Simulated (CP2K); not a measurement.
# AM1 run of SiPH5O (SMILES [SiH3]OP), part 2 of 2

CP2K 2026.2.

### 3 The doublet cation, same level

Contents of molecule.inp:

```
&GLOBAL
 PROJECT_NAME molecule
 RUN_TYPE ENERGY_FORCE
 PRINT_LEVEL MEDIUM
&END
&FORCE_EVAL
 METHOD QUICKSTEP
 &DFT
  CHARGE 1
  MULTIPLICITY 2
  SPIN_POLARIZED T
  # Quickstep
  &QS
   METHOD AM1
   EPS_DEFAULT 1.0E-10
   &SE
    &COULOMB
     CUTOFF [angstrom] 50
     RC_RANGE [angstrom] 0
    &END
    &EXCHANGE
     CUTOFF [angstrom] 50
     RC_RANGE [angstrom] 0
    &END
   &END
  &END
  &POISSON
   PERIODIC NONE
   POISSON_SOLVER ANALYTIC
  &END
  # SCF settings
  &SCF
   SCF_GUESS ATOMIC
   EPS_SCF 1.0E-06
   MAX_SCF 30
   &OT ON
    MINIMIZER DIIS
    PRECONDITIONER FULL_ALL
   &END
   &OUTER_SCF
    EPS_SCF 1.0E-06
    MAX_SCF 8
   &END
  &END
  # extra output
  &PRINT
   &MOMENTS
    PERIODIC F
    REFERENCE COM
    MAX_MOMENT 1
   &END
   &MO_CUBES
    NLUMO 3
    NHOMO -1
    WRITE_CUBE F
   &END
   &HIRSHFELD OFF
   &END
  &END
 &END
 &SUBSYS
  # vacuum box
  &CELL
   ABC [angstrom] 19.9 20 18.6
   PERIODIC NONE
  &END
  &COORD
   Si     8.924920    11.143160     8.933405
   O     10.176740    10.261540     9.506515
   P     10.557290     9.080420    10.583795
   H      7.989390    10.235110     8.271135
   H      9.650050    12.011270     8.016205
   H      8.270800    11.843790    10.034805
   H     11.910610     9.046700    10.207785
   H     10.262590     7.988730     9.741685
  &END
 &END
 # extra output
 &PRINT
  &FORCES ON
  &END
 &END
&END
```

Started as:

```sh
OMP_NUM_THREADS=1 cp2k.psmp -i molecule.inp > molecule.out 2>&1
```

The program printed:

```text
CP2K| version string:                                       CP2K version 2026.2
 CP2K| Input file name                                              molecule.inp

 GLOBAL| Basis set file name                                           BASIS_SET
 GLOBAL| Potential file name                                           POTENTIAL
 GLOBAL| Coordinate file name                                      __STD_INPUT__
 GLOBAL| Method name                                                        CP2K
 GLOBAL| Project name                                                   molecule
 GLOBAL| Run type                                                   ENERGY_FORCE
 GLOBAL| FFT library                                                       FFTW3
 GLOBAL| Diagonalization library                                       ScaLAPACK
 GLOBAL| Global print level                                               MEDIUM
 GLOBAL| Total number of message passing processes                             1
 GLOBAL| Number of threads for this process                                    1
 GLOBAL| CPU model name                                                  UNKNOWN

 CELL| Volume [angstrom^3]:                                          7402.800000
 CELL| Vector a [angstrom]:      19.900     0.000     0.000   |a| =    19.900000
 CELL| Vector b [angstrom]:       0.000    20.000     0.000   |b| =    20.000000
 CELL| Vector c [angstrom]:       0.000     0.000    18.600   |c| =    18.600000
 CELL| Angle (b,c), alpha [degree]:                                    90.000000
 CELL| Angle (a,c), beta  [degree]:                                    90.000000
 CELL| Angle (a,b), gamma [degree]:                                    90.000000
 CELL| Numerically orthorhombic:                                             YES
 CELL| Periodicity                                                          NONE

 GENERATE|  Preliminary Number of Bonds generated:                             0
 GENERATE|  Achieved consistency in connectivity generation.

                                   2008 - 2015

 SEMIEMPIRICAL|                             Coulomb Integral cutoff/taper values
 SEMIEMPIRICAL| Cutoff [a.u.]                                             94.486
 SEMIEMPIRICAL| Taper  [a.u.]                                             94.486
 SEMIEMPIRICAL| Range  [a.u.]                                              0.000

 SEMIEMPIRICAL|                            Exchange Integral cutoff/taper values
 SEMIEMPIRICAL| Cutoff [a.u.]                                             94.486
 SEMIEMPIRICAL| Taper  [a.u.]                                             94.486
 SEMIEMPIRICAL| Range  [a.u.]                                              0.000

 ATOMIC KIND INFORMATION

  1. Atomic kind: Si                                    Number of atoms:       1

     Orbital Basis Set                                            Silicon_STO-6G

       Number of orbital shell sets:                                           2
       Number of orbital shells:                                               2
       Number of primitive Cartesian functions:                               12
       Number of Cartesian basis functions:                                    4
       Number of spherical basis functions:                                    4
       Norm type:                                                              2

     AE Potential information for                                        Silicon
       Gaussian exponent of the core charge distribution:               1.623245
       Electronic configuration (s p d ...):                       2   2   0   0

  2. Atomic kind: O                                     Number of atoms:       1

     Orbital Basis Set                                             Oxygen_STO-6G

       Number of orbital shell sets:                                           2
       Number of orbital shells:                                               2
       Number of primitive Cartesian functions:                               12
       Number of Cartesian basis functions:                                    4
       Number of spherical basis functions:                                    4
       Norm type:                                                              2

     AE Potential information for                                         Oxygen
       Gaussian exponent of the core charge distribution:               3.753049
       Electronic configuration (s p d ...):                       2   4   0   0

  3. Atomic kind: P                                     Number of atoms:       1

     Orbital Basis Set                                         Phosphorus_STO-6G

       Number of orbital shell sets:                                           2
       Number of orbital shells:                                               2
       Number of primitive Cartesian functions:                               12
       Number of Cartesian basis functions:                                    4
       Number of spherical basis functions:                                    4
       Norm type:                                                              2

     AE Potential information for                                     Phosphorus
       Gaussian exponent of the core charge distribution:               1.779993
       Electronic configuration (s p d ...):                       2   3   0   0

  4. Atomic kind: H                                     Number of atoms:       5

     Orbital Basis Set                                           Hydrogen_STO-6G

       Number of orbital shell sets:                                           1
       Number of orbital shells:                                               1
       Number of primitive Cartesian functions:                                6
       Number of Cartesian basis functions:                                    1
       Number of spherical basis functions:                                    1
       Norm type:                                                              2

     AE Potential information for                                       Hydrogen
       Gaussian exponent of the core charge distribution:              12.500000
       Electronic configuration (s p d ...):                       1   0   0   0

 MOLECULE KIND INFORMATION

 All atoms are their own molecule, skipping detailed information

 TOTAL NUMBERS AND MAXIMUM NUMBERS

  Total number of            - Atomic kinds:                                   4
                             - Atoms:                                          8
                             - Shell sets:                                    11
                             - Shells:                                        11
                             - Primitive Cartesian functions:                 66
                             - Cartesian basis functions:                     17
                             - Spherical basis functions:                     17

  Maximum angular momentum of the orbital basis functions:                     1

 MODULE QUICKSTEP: ATOMIC COORDINATES IN ANGSTROM

   Atom Kind Element         X             Y             Z       Z(eff)     Mass
      1    1 Si   14      8.924920     11.143160      8.933405   4.0000  28.0855
      2    2 O     8     10.176740     10.261540      9.506515   6.0000  15.9994
      3    3 P    15     10.557290      9.080420     10.583795   5.0000  30.9738
[... 4 lines of this table left out ...]
      8    4 H     1     10.262590      7.988730      9.741685   1.0000   1.0079

 SCF PARAMETERS         Density guess:                                    ATOMIC
                        --------------------------------------------------------
                        max_scf:                                              30
                        max_scf_history:                                       0
                        max_diis:                                              4
                        --------------------------------------------------------
                        eps_scf:                                        1.00E-06
                        eps_scf_history:                                0.00E+00
                        eps_diis:                                       0.00E+00
                        eps_eigval:                                     1.00E-05
                        --------------------------------------------------------
                        level_shift [a.u.]:                             0.000000
                        --------------------------------------------------------
                        Outer loop SCF in use
                        No variables optimised in outer loop
                        eps_scf                                         1.00E-06
                        max_scf                                                8
                        No outer loop optimization
                        step_size                                       5.00E-01

 PW_GRID| Information for grid number                                          1
 PW_GRID| Cutoff [a.u.]                                                      1.0
 PW_GRID| spherical cutoff:                                                   NO
 PW_GRID|   Bounds   1             -9       8                Points:          18
 PW_GRID|   Bounds   2             -9       8                Points:          18
 PW_GRID|   Bounds   3             -7       7                Points:          15
 PW_GRID| Volume element (a.u.^3)   10.28         Volume (a.u.^3)     49956.5713
 PW_GRID| Grid span                                                    FULLSPACE

 POISSON| Solver                                                        ANALYTIC
 POISSON| Periodicity                                                       NONE

 Extrapolation method: initial_guess

 Spin 1

 Number of electrons:                                                         10
 Number of occupied orbitals:                                                 10
 Number of molecular orbitals:                                                10

 Spin 2

 Number of electrons:                                                          9
 Number of occupied orbitals:                                                  9
 Number of molecular orbitals:                                                 9

 Number of orbital functions:                                                 17
 Number of independent orbital functions:                                     17

 SCF WAVEFUNCTION OPTIMIZATION

  ----------------------------------- OT ---------------------------------------
  Minimizer      : DIIS                : direct inversion
                                         in the iterative subspace
                                         using   7 DIIS vectors
                                         safer DIIS on
  Preconditioner : FULL_ALL            : diagonalization, state selective
  Precond_solver : DEFAULT
  stepsize       :    0.15000000                  energy_gap     :    0.08000000
  eps_taylor     :   0.10000E-15                  max_taylor     :             4
  ----------------------------------- OT ---------------------------------------

  Step     Update method      Time    Convergence         Total energy    Change
  ------------------------------------------------------------------------------
     1 OT DIIS     0.15E+00    0.0     0.17251347       -18.6281066358 -1.86E+01
     2 OT DIIS     0.15E+00    0.0     0.12164620       -19.6988259423 -1.07E+00
     3 OT DIIS     0.15E+00    0.0     0.11120076       -20.2905246000 -5.92E-01
[... 26 lines of this table left out ...]
    30 OT DIIS     0.15E+00    0.0     0.00152309       -21.7173619076 -4.17E-04

  Leaving inner SCF loop after reaching    30 steps.

  Core-core repulsion energy [eV]:                            955.90500774205771
  Core Hamiltonian energy [eV]:                              -906.96419032903998
  Two-electron integral energy [eV]:                        -1279.80057726654582
  Electronic energy [eV]:                                   -1546.86447896231266

  Total energy [eV]:                                         -590.95947122025518

  Atomic reference energy [eV]:                               598.37699686397002
  Heat of formation [kcal/mol]:                               171.05221845366074

  outer SCF iter =    1 RMS gradient =   0.15E-02 energy =        -21.7173619076

  ----------------------------------- OT ---------------------------------------
  Minimizer      : DIIS                : direct inversion
                                         in the iterative subspace
                                         using   7 DIIS vectors
                                         safer DIIS on
  Preconditioner : FULL_ALL            : diagonalization, state selective
  Precond_solver : DEFAULT
  stepsize       :    0.15000000                  energy_gap     :    0.08000000
  eps_taylor     :   0.10000E-15                  max_taylor     :             4
  ----------------------------------- OT ---------------------------------------

  Step     Update method      Time    Convergence         Total energy    Change
  ------------------------------------------------------------------------------
     1 OT DIIS     0.15E+00    0.0     0.00333806       -21.7178165647 -4.55E-04
     2 OT DIIS     0.15E+00    0.0     0.00286958       -21.7183177982 -5.01E-04
     3 OT DIIS     0.15E+00    0.0     0.00135091       -21.7197294295 -1.41E-03
[... 15 lines of this table left out ...]
    19 OT DIIS     0.15E+00    0.0     0.00000064       -21.7206886412 -2.07E-10

  *** SCF run converged in    19 steps ***

  Core-core repulsion energy [eV]:                            955.90500774205771
  Core Hamiltonian energy [eV]:                              -907.15900424109657
  Two-electron integral energy [eV]:                        -1279.59199949336448
  Electronic energy [eV]:                                   -1546.95500398777881

  Total energy [eV]:                                         -591.04999624572110

  Atomic reference energy [eV]:                               598.37699686397002
  Heat of formation [kcal/mol]:                               168.96466160852225

  outer SCF iter =    2 RMS gradient =   0.64E-06 energy =        -21.7206886412
  outer SCF loop converged in   2 iterations or   49 steps

 POPULATION ANALYSIS

 # Atom  Element  Kind  Atomic population (alpha,beta)   Net charge  Spin moment
      1     Si       1           1.410510     1.461516     1.127975    -0.051006
      2     O        2           3.489589     3.228418    -0.718006     0.261171
      3     P        3           2.137150     1.603754     1.259096     0.533397
[... 4 lines of this table left out ...]
      8     H        4           0.595119     0.495860    -0.090980     0.099259
 # Total charge and spin        10.000000     9.000000     1.000000

 SE_DIPOLE| Dipole type                                             non-periodic
 SE_DIPOLE| Moment [a.u.]          -0.45309839       1.24259044      -1.26430801
 SE_DIPOLE| Moment [Debye]         -1.15166112       3.15834958      -3.21355011
 SE_DIPOLE| Derivative [a.u.]       0.00000000       0.00000000       0.00000000

 *** WARNING in qs_scf_post_se.F:140 :: Printing of MO cube files not ***
 *** implemented for Semi-Empirical method.                           ***

 ENERGY| Total FORCE_EVAL ( QS ) energy [hartree]            -21.720688641303703

 FORCES| Atomic forces [hartree/bohr]
 FORCES|   Atom     x               y               z               |f|
 FORCES|      1 -8.45996759E-02  6.05017429E-02 -4.66831137E-02   1.14003856E-01
 FORCES|      2  8.60766638E-02 -1.01351877E-01  9.73821615E-02   1.64817112E-01
 FORCES|      3  2.38414488E-02  1.75035183E-02 -1.02941857E-01   1.07106553E-01
[... 5 lines of this table left out ...]
 FORCES| Sum    -2.22044605E-16  5.27355937E-16  5.55111512E-17
 FORCES| Total atomic force                                       5.74882230E-16

 MEMORY| Estimated peak process memory [MiB]                                 139

 -------------------------------------------------------------------------------
 ----                             MULTIGRID INFO                            ----
 -------------------------------------------------------------------------------
 total grid count     :          1806              cutoff [a.u.]            1.00

 -------------------------------------------------------------------------------
 -                                                                             -
 -                                T I M I N G                                  -
 -                                                                             -
 -------------------------------------------------------------------------------
 SUBROUTINE                       CALLS  ASD         SELF TIME        TOTAL TIME
                                MAXIMUM       AVERAGE  MAXIMUM  AVERAGE  MAXIMUM
 CP2K                                 1  1.0    0.003    0.003    0.786    0.786
 qs_forces                            1  2.0    0.000    0.000    0.778    0.778
 qs_energies                          1  3.0    0.000    0.000    0.776    0.776
 scf_env_do_scf                       1  4.0    0.000    0.000    0.772    0.772
 scf_env_do_scf_inner_loop           49  5.0    0.003    0.003    0.753    0.753
 qs_scf_new_mos                      49  6.0    0.000    0.000    0.695    0.695
 qs_scf_loop_do_ot                   49  7.0    0.000    0.000    0.695    0.695
 ot_scf_mini                         49  8.0    0.001    0.001    0.664    0.664
 dbcsr_multiply_generic            2206 11.3    0.038    0.038    0.605    0.605
 ot_mini                             49  9.0    0.000    0.000    0.467    0.467
 qs_ot_get_derivative                98 10.0    0.000    0.000    0.366    0.366
 make_m2s                          4412 12.3    0.018    0.018    0.250    0.250
 qs_ot_get_derivative_diag           74 11.0    0.001    0.001    0.210    0.210
 multiply_cannon                   2206 12.3    0.105    0.105    0.171    0.171
 qs_ot_get_p                        102  8.9    0.000    0.000    0.143    0.143
 -------------------------------------------------------------------------------

 -------------------------------------------------------------------------------
```

Wall time 1 s (1 thread of Arm Neoverse V1, shared host).

### 4 What came out

The summary covers parts 1 to 2.

Level: AM1.

```
                                                 quantity           value
                             singlet SiPH5O: total energy    -22.06426 Eh
                            singlet SiPH5O: dipole moment          0.65 D
singlet SiPH5O: heat of formation at this unrelaxed shape  -46.6 kcal/mol
                 singlet SiPH5O: largest force on an atom      5.270 eV/Å
                             doublet cation: total energy    -21.72069 Eh
doublet cation: heat of formation at this unrelaxed shape  169.0 kcal/mol
                 doublet cation: largest force on an atom      8.475 eV/Å
       vertical ionisation energy (to the doublet cation)        9.349 eV
```

The vertical ionisation energy comes to 9.35 eV (902 kJ/mol). The largest force (singlet SiPH5O) is 5.27 eV/Å: the shape isn't a stationary point for this species at this level.
